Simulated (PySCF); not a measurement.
# SiH4S (SMILES [H][Si]([H])([H])S): NEVPT2(2,2)/STO-6G

What is the energy change on altering one bond length of SiH4S at NEVPT2(2,2)/STO-6G? 

Program for the calculation: PySCF 2.14.0.

## (1) The molecule

SiH4S: 6 atoms, total charge 0, spin state singlet. As SMILES, `[H][Si]([H])([H])S`. Geometry: relaxed at GFN2-xTB.

Bond lengths: Si1–S2 2.147 Å, S2–H3 1.325 Å, Si1–H4 1.452 Å, Si1–H5 1.457 Å, Si1–H6 1.458 Å. Angles: Si1–S2–H3 97.0°, S2–Si1–H4 103.2°, S2–Si1–H5 107.7°, S2–Si1–H6 107.7°, H4–Si1–H5 113.2°, H4–Si1–H6 113.1°, H5–Si1–H6 111.3°.

## (2) A single-point energy at NEVPT2(2,2)/STO-6G

input.py

```python
import numpy
from pyscf import gto, scf, mp, mcscf, mrpt

mol = gto.M(
    atom='''
Si   0.201210  -0.014540  -0.544580
S    0.253720   0.019820   1.601470
H   -1.056810   0.059910   1.795240
H    1.606010  -0.020690  -0.909950
H   -0.503230   1.180600  -0.990160
H   -0.500900  -1.225100  -0.952020
''',
    basis='sto-6g',
    charge=0,
    verbose=3,
    spin=0,
    max_memory=1860,
)

mf = mol.RHF()
mf.conv_tol = 1e-10
mf.kernel()
if not mf.converged:
    mf = mf.newton().run(mf.mo_coeff, mf.mo_occ)

pt = mp.MP2(scf.addons.convert_to_uhf(mf)).run()
noons, natorbs = mcscf.addons.make_natural_orbitals(pt)
print('natural occupations', numpy.round(noons[:40], 4))
cas = mcscf.CASSCF(mf, 2, 2)
cas.fix_spin_(ss=0.0)
cas.natorb = True
cas.kernel(natorbs)
e_pt2 = mrpt.NEVPT(cas).kernel()
e_final = cas.e_tot + e_pt2
print('E(%s) = %.9f' % ('NEVPT2', e_final))
```

Launch:

```console
$ OMP_NUM_THREADS=1 python input.py
```

What it wrote:

```text
converged SCF energy = -686.403033940263
E(UMP2) = -686.470114009407  E_corr = -0.0670800691445431
E(SCS-UMP2) = -686.480173461541  E_corr = -0.0771395212786606
natural occupations [2.     2.     2.     2.     2.     2.     1.9999 1.9998 1.9998 1.9998
 1.998  1.9979 1.9921 1.988  1.9873 1.9872 1.9848 0.017  0.0145 0.0125
 0.0111 0.0104]
CASSCF energy = -686.415229095635
CASCI E = -686.415229095635  E(CI) = -1.23709380994171  S^2 = 0.0000000
Sr    (-1)',   E = -0.00000000004040
Si    (+1)',   E = -0.00000000000777
Sijrs (0)  ,   E = -0.04579165204876
Sijr  (+1) ,   E = -0.00356618502447
Srsi  (-1) ,   E = -0.00183561203950
Srs   (-2) ,   E = -0.00028423073472
Sij   (+2) ,   E = -0.00121145277431
Sir   (0)' ,   E = -0.00543995586945
Nevpt2 Energy = -0.058129088539376
E(NEVPT2) = -686.473358184
```

Wall time 1.4 s (1 thread of Intel Xeon 6975P-C (Granite Rapids), shared host); peak memory 0.12 GiB.

## (3) The distorted shape

calc.py

```python
import numpy
from pyscf import gto, scf, mp, mcscf, mrpt

mol = gto.Mole()
mol.atom = '''
Si    -1.743537    -0.018179    -0.476742
S     -1.644307     0.046752     3.578705
H     -4.120850     0.122511     3.944877
H      3.034919    -0.039098    -1.719556
H     -3.074736     2.240308    -1.318766
H     -3.070333    -2.305806    -1.246692
'''
mol.max_memory = 1860
mol.unit = 'bohr'
mol.charge = 0
mol.spin = 0
mol.basis = 'sto-6g'
mol.verbose = 3
mol.build()

myscf = mol.RHF()
myscf.conv_tol = 1e-10
myscf.kernel()
if not myscf.converged:
    myscf = myscf.newton().run(myscf.mo_coeff, myscf.mo_occ)

pt = mp.MP2(scf.addons.convert_to_uhf(myscf)).run()
noons, natorbs = mcscf.addons.make_natural_orbitals(pt)
print('natural occupations', numpy.round(noons[:40], 4))
cas = mcscf.CASSCF(myscf, 2, 2)
cas.fix_spin_(ss=0.0)
cas.natorb = True
cas.kernel(natorbs)
e_pt2 = mrpt.NEVPT(cas).kernel()
energy = cas.e_tot + e_pt2
print('Final energy', energy)
```

Launch:

```console
$ OMP_NUM_THREADS=1 python calc.py
```

What it wrote:

```text
converged SCF energy = -686.162275564658
E(UMP2) = -686.274132571944  E_corr = -0.111857007285689
E(SCS-UMP2) = -686.291655030344  E_corr = -0.129379465685389
natural occupations [2.     2.     2.     2.     2.     2.     1.9999 1.9998 1.9998 1.9998
 1.9979 1.9978 1.9905 1.9871 1.9858 1.9828 1.8605 0.1411 0.0179 0.0142
 0.0129 0.0122]
CASSCF energy = -686.262558853107
CASCI E = -686.262558853107  E(CI) = -1.04649504853694  S^2 = 0.0000000
Sr    (-1)',   E = -0.00000000012448
Si    (+1)',   E = -0.00000000080352
Sijrs (0)  ,   E = -0.04788024465133
Sijr  (+1) ,   E = -0.00398525033076
Srsi  (-1) ,   E = -0.00253938133395
Srs   (-2) ,   E = -0.00003471241964
Sij   (+2) ,   E = -0.00015450530715
Sir   (0)' ,   E = -0.00132086585239
Nevpt2 Energy = -0.055914960823217
Final energy -686.3184738139304
```

Run time: 1.1 s. Hardware: 1 thread of Intel Xeon 6975P-C (Granite Rapids), shared host; peak memory 0.12 GiB.

## (4) Results


| quantity | value |
| --- | --- |
| first shape: total energy | -686.47336 Eh |
| first shape: dipole moment (Hartree–Fock density) | 1.52 D |
| first shape: HOMO energy (Hartree–Fock orbitals) | -6.97 eV |
| first shape: LUMO energy (Hartree–Fock orbitals) | 11.17 eV |
| first shape: HOMO–LUMO gap (Hartree–Fock orbitals) | 18.14 eV |
| distorted shape: total energy | -686.31847 Eh |
| distorted shape: dipole moment (Hartree–Fock density) | 1.99 D |
| distorted shape: HOMO energy (Hartree–Fock orbitals) | -6.32 eV |
| distorted shape: LUMO energy (Hartree–Fock orbitals) | 3.72 eV |
| distorted shape: HOMO–LUMO gap (Hartree–Fock orbitals) | 10.04 eV |
| energy change with the Si1–H4 bond stretched from 1.452 to 2.613 Å | 4.215 eV |

**Reading.** With the Si1–H4 bond stretched from 1.452 to 2.613 Å the energy rises by 4.21 eV (97 kcal/mol). The first shape isn't relaxed at this level, so the change isn't measured from a minimum. The minimal basis adds a large error of its own. Mulliken charges (distorted shape) of the mean-field density run from -0.15 on H4 to +0.58 on Si1.
